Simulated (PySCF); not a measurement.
Compound: C4H9 (doublet state).
Atom-mapped SMILES: `[CH2:1][CH:2]([CH3:3])[CH3:4]` (hydrogens: H5, H6 on C1; H7 on C2; H8, H9, H10 on C3; H11, H12, H13 on C4)

Cartesian coordinates in Å at the GFN2-xTB level; atoms count from 1:
```
atom  x, y, z in Å
C1     0.073    1.537   -0.100
C2     0.042    0.097   -0.418
C3    -1.277   -0.538    0.080
C4     1.235   -0.640    0.188
H5     0.596    1.894    0.766
H6    -0.538    2.226   -0.650
H7     0.059   -0.029   -1.510
H8    -1.344   -0.456    1.162
H9    -2.132   -0.032   -0.361
H10   -1.312   -1.590   -0.196
H11    2.167   -0.219   -0.180
H12    1.205   -1.696   -0.072
H13    1.222   -0.552    1.272
```

The hyperfine couplings belong to this conformer and change with its torsions.

Theory: UKS B3LYP, pcH-1 on C H, non-relativistic, mean-field spin-orbit, GIAO in PySCF 2.14.0. Geometry: GFN2-xTB; no solvent, vibrations or thermal averaging. Couplings are sensitive to structure, and on GFN2-xTB geometries they can be far from those on DFT ones. No stability test was run, so a lower SCF solution isn't excluded.

(1) The isotropic 13C couplings, averaged over equivalent nuclei, are +93.0, +47.0, -31.0 MHz. Assign them to C1; C2; C3/C4.

(2) Match the computed a_iso(1H) values -62.6, +58.8, +2.4 MHz (means over equivalent nuclei) with the sites H5/H6; H7; H8 (×6).

Results:

(1) 
| site | a_iso (MHz) | ρ(0) (bohr⁻³) | position | distance from C1 (Å) | spin population | largest \|T\| (MHz) |
| --- | --- | --- | --- | --- | --- | --- |
| C1 | +93.0 | +0.0827 | largest spin population | 0.00 | +1.08 | 161.7 |
| C2 | -31.0 | -0.0276 | 1 bond from C1 | 1.47 | -0.08 | 2.4 |
| C3/C4 | +47.0 | +0.0418 | 2 bonds from C1 | 2.48 | +0.02 | 7.0 |

(2) 
```tsv
site	a_iso (MHz)	ρ(0) (bohr⁻³)	position	distance from C1 (Å)	bound to	spin population there	largest |T| (MHz)
H5/H6	-62.6	-0.0140	α, 1 bond from C1	1.07	C1	+1.08	39.5
H7	+58.8	+0.0132	β, 2 bonds from C1	2.11	C2	-0.08	9.7
H8 (×6)	+2.4	+0.0005	γ, 3 bonds from C1	2.97	C3/C4	+0.02	6.2
```

ρ(0) is the spin density at the nucleus and T the dipolar tensor; entries for several nuclei are means. The largest Mulliken spin populations are on C1 (+1.08) and C2 (-0.08). C1 is the only atom above +0.15. The positive populations add up to 1.17 and the negative ones to -0.17, together 2S = 1. The angles at C1 add up to 359.4°, so it is planar; its axial dipolar tensor and the negative couplings of its protons fit spin in a p orbital normal to that plane.

The spin density at the nucleus, in bohr⁻³, is negative for C2 (-0.0276) and H5/H6 (-0.0140), for instance. A restricted open-shell determinant has no negative spin density anywhere; here it arises because α and β orbitals differ (spin polarisation).

Nuclei that the bonding pattern makes equivalent are averaged, as if the motion that swaps them (rotation, inversion, ring flip) were fast. The six 1H nuclei of mean +2.4 MHz run from -3.8 to 22.0 MHz in the frozen geometry. The 13C value of +47.0 MHz is a mean of couplings from 7.2 to 86.8 MHz in this one geometry, not an average over conformers.

Time: 22 s wall (grids of density and orbitals included); peak memory 0.67 GiB. Hardware: an Arm Neoverse V1 with one thread, shared host.
